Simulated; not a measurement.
A run for the program: R-PBE0/def2-TZVPP on AlCl, 2S+1 = 1, a spin state set in the input, which need not be the lowest.

Input:
```yaml
crystal:
  periodic: [false, false, false]
  atoms:
    - {symbol: Al, position_ang: [0.00000000, 0.00000000, 0.00000000]}
    - {symbol: Cl, position_ang: [0.00000000, 0.00000000, 2.11900000]}
basis:
  gaussian:
    orbitals: def2-TZVPP
hamiltonian:
  xc: {name: PBE0}
relax: {f_tol: 0.002, max_steps: 120}
```

Problem. Give the final energy of this run.

Solution. -702.4361 hartree.

Problem. How many basis functions does it have, and what does it roughly cost on one machine?

Solution. 84 functions; roughly 6 core-seconds.
